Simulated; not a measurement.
Born–Oppenheimer molecular dynamics of H7NOSi (10 atoms, charge 0, multiplicity 1). It starts at the highest image of a converged band. Of that band: Neighbouring images differ by up to 1.8 eV, so the band resolves the path poorly. A vibrational analysis at the climbing image gives one clearly imaginary mode, 1540i cm⁻¹: a first-order saddle point.

These are results of RKS B3LYP-D4/6-31G*, not measurements.

| Quantity | Value |
| --- | --- |
| ensemble | NVE (velocity Verlet) |
| time step | 0.5 fs |
| steps asked | 200 |
| starting velocities drawn for | 300 K |
| seed | 6275 |

First frame:

```xyz
10
Properties=species:S:1:pos:R:3
Si 0.075 -0.436 0.035
H -0.475 -0.284 1.802
H 0.718 -0.752 -1.301
H 0.321 1.022 0.141
O -1.417 -1.158 -0.200
H -1.487 -1.464 -1.118
N 1.323 -1.346 1.134
H 1.181 -2.357 1.156
H 2.320 -1.141 1.044
H 0.511 -0.810 1.902
```

Problem. How far do the bonds stretch over the last three quarters of this one trajectory? (Pairs bonded in most of those frames.)

Solution. 
```csv
bond,mean (Å),spread (Å),shortest,longest
Si1–H3,1.498,0.031,1.44,1.56
Si1–H4,1.487,0.032,1.44,1.54
Si1–O5,1.664,0.035,1.61,1.73
Si1–N7,1.738,0.064,1.62,1.84
H2–H10,0.745,0.030,0.70,0.79
O5–H6,0.967,0.008,0.95,0.98
N7–H8,1.016,0.019,0.98,1.05
N7–H9,1.021,0.032,0.96,1.07
```

Mean temperature of the second half: 1883 K. The conserved energy stayed within 0.26 meV per atom of its start (net change 0.014 meV per atom), so the integration is sound. The kinetic energy rose, since the run started high on the potential surface and went downhill. It ends in pieces (H2 + H5NOSi), so much of that is their flight and rotation, not heat. A run of 0.1 ps of so small a system gives no equilibrium averages. The orbitals stay closed-shell, which can raise the energy where a bond breaks towards radicals; this wasn't checked here.

Run time: 5.2 min on 1 thread of AMD EPYC 7B13 (Zen 3), with other jobs on the host, peak memory 0.14 GiB.
